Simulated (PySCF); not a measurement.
# Which proton of cyclopropylmethanol is most acidic?

Molecule: `OCC1CC1` (C4H8O). Non-hydrogen atoms are numbered in `[OH:1][CH2:2][CH:3]1[CH2:4][CH2:5]1`. These are map numbers, not IUPAC locants.

Energies: ωB97X-D3(BJ)/ma-def2-TZVP (PySCF, density fitting, integration grid level 2) on PBE0-D3(BJ)/ma-def2-SVP structures. Zero-point and thermal terms (298.15 K, 1 bar) come from unscaled PBE0-D3(BJ)/ma-def2-SVP harmonic frequencies, with soft modes damped to free rotors in the entropy.

| site | product | ΔH(acid) / eV | ΔG(acid) / eV | gas share | above best in acetone / eV |
| --- | --- | --- | --- | --- | --- |
| O1 (hydroxyl oxygen) | `[O-]CC1CC1` | 16.44 | 16.12 | > 99.9 % | 0.000 |
| C3 (methine carbon) | `OC[C-]1CC1` | 17.46 | 17.13 | < 0.1 % | 1.457 |
| C2 (methylene carbon) | `O[CH-]C1CC1` | 17.87 | 17.53 | < 0.1 % | 1.631 |

ΔH and ΔG refer to AH → A⁻ + H⁺ in the gas phase. Shares are Boltzmann weights among the listed products; an error of 10 kJ/mol changes a ratio about 56-fold. Sites whose products fell apart, merged with another or lost in a GFN2-xTB screen aren't listed. Values in solvent are IEF-PCM free energies relative to the most favourable product.

Among these, O1 (hydroxyl oxygen) wins by 1.01 eV in gas-phase free energy over C3.

In acetone the product from O1 is solvated 2.66 eV more strongly than the parent (electrostatics only).

Vertical detachment energies of the anions: `OC[C-]1CC1` 1.26 eV, `O[CH-]C1CC1` 0.60 eV.

Measured values (NIST Chemistry WebBook, evaluated or the median of agreeing entries): deprotonation enthalpy (ΔH) 1565 kJ/mol (computed 1586, difference 21); gas-phase acidity (ΔG) 1538 kJ/mol (computed 1555, difference 17). These are compared with the most favourable site that keeps the skeleton.

Known limits: C4 is not listed: the run failed or kept an imaginary mode, or the ion rearranged or equalled another.

Hardware: 1 thread of Arm Neoverse V1, shared with other jobs. Command: `OMP_NUM_THREADS=1 python redox_run.py task.json out`. Structures, frequencies and single points: 18 min.
